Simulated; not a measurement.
Input (r2SCANh/def2-TZVPD):

Input:
```yaml
crystal:
  periodic: [false, false, false]
  atoms:
    - {symbol: C, position_ang: [0.15843431, -0.00360145, 0.66878908]}
    - {symbol: Cl, position_ang: [-0.06875929, 1.47284799, -0.15074332]}
    - {symbol: Cl, position_ang: [-0.03583858, -1.47140540, -0.17439705]}
    - {symbol: H, position_ang: [0.82755792, -0.00291530, 1.51465181]}
basis:
  gaussian:
    orbitals: def2-TZVPD
hamiltonian:
  xc: {name: r2SCANh}
magnetization: {spin_polarized: true, initial_magnetization: 1}
output: {forces: true}
```

Output:

```
Functional definition: r2SCANh
integrals: 0.06 GiB planned
785 factors; their error is unknown
mean field: 0.69 GiB planned
mean field evaluation 1: about -26093.2568 eV, gradient 2.2e1 eV
mean field evaluation 2: about -26089.4720 eV, gradient 3.5e1 eV
mean field evaluation 4: about -26095.7585 eV, gradient 9.9e-1 eV
mean field evaluation 8: about -26095.7658 eV, gradient 4.1e-2 eV
mean field evaluation 16: about -26095.7787 eV, gradient 1.8e-4 eV
mean field -26095.77866469 eV, -959.0021775732 hartree, gradient 3.4e-5 eV, S^2 0.758074; 0 other end points of the search recorded, 0 dependent functions left out
the calculation of the forces begins
reference -26095.77869073 eV, -959.0021785302 hartree; 21, 20 occupied and 117, 118 virtual orbitals, 785 factors
Total energy: -26095.77869073 eV, -959.0021785302 hartree
Atom 0 at     0.158434    -0.003601     0.668789 Å, force    -0.049070     0.000958    -0.187598 eV/Å
Atom 1 at    -0.068759     1.472848    -0.150743 Å, force     0.027308    -0.224794     0.093219 eV/Å
Atom 2 at    -0.035839    -1.471405    -0.174397 Å, force     0.022292     0.223821     0.096823 eV/Å
Atom 3 at     0.827558    -0.002915     1.514652 Å, force    -0.000530     0.000014    -0.002444 eV/Å
Dipole moment:     0.121391     0.000085     0.158404 e Å
```

It need not be the lowest isomer of its formula.
